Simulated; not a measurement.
Gas-phase electronic energies from the program, PBE0-D4/def2-TZVP geometries. CCSD(T)/CBS is the MP2 limit (def2-TZVPP, def2-QZVPP) plus CCSD(T) − MP2 in def2-TZVPP, frozen cores. This one scheme is used for every species. Functionals use def2-TZVPP. B3LYP here is the variant with VWN-RPA as its local correlation; programs differ in this. Each species was taken in one conformer, which may not be the lowest.

Reaction (substitution at a C–O bond): `CC(C)CO` + NH₃ → `CC(C)CN` + H₂O

| level | ΔE (kJ/mol) | difference from CCSD(T)/CBS |
| --- | --- | --- |
| B3LYP-D4 | -6.5 | 5.1 |
| ωB97X-V | -6.2 | 5.4 |
| ωB97M-V | -7.2 | 4.4 |
| r2SCAN | -5.0 | 6.6 |
| MP2/def2-TZVPP | -12.6 | -1.0 |
| CCSD(T)/def2-TZVPP | -9.2 | 2.4 |
| HF/def2-QZVPP | -2.7 | 8.9 |
| SCS-MP2/def2-QZVPP | -11.1 | 0.5 |
| HF/CBS(def2) | -2.7 | 8.9 |
| MP2/CBS(def2) | -15.1 | -3.5 |
| CCSD(T)/CBS | -11.6 | 0 |

Largest T1 diagnostic among the species: 0.009.

In def2-TZVPP, CCSD(T) changes the Hartree–Fock value by −6.8 kJ/mol (the triples alone add −0.4 kJ/mol) and MP2 changes it by −10.3 kJ/mol. The D4 term adds −3.2 kJ/mol with B3LYP and −1.8 kJ/mol with PBE0; it sums over pairs of atoms, weighted by their polarisabilities, and B3LYP, whose exchange is more repulsive, gets the larger term.

CCSD(T)/CBS has its own doubt, a few kJ/mol and more with outer-core shells, so smaller differences from it don't rank the levels.

Wall-clock times of runs on species here (3 to 16 atoms): B97M-V/def2-TZVPP single point (3 runs), 0.55 to 12 s each; CCSD(T)/def2-TZVPP single point (4 runs), 0.3 s to 16 min each. They ran on 2 to 4 threads of AMD EPYC 7R13 or Intel Xeon Platinum 8488C (where recorded). Some hosts were shared with other jobs. The program was a development build.
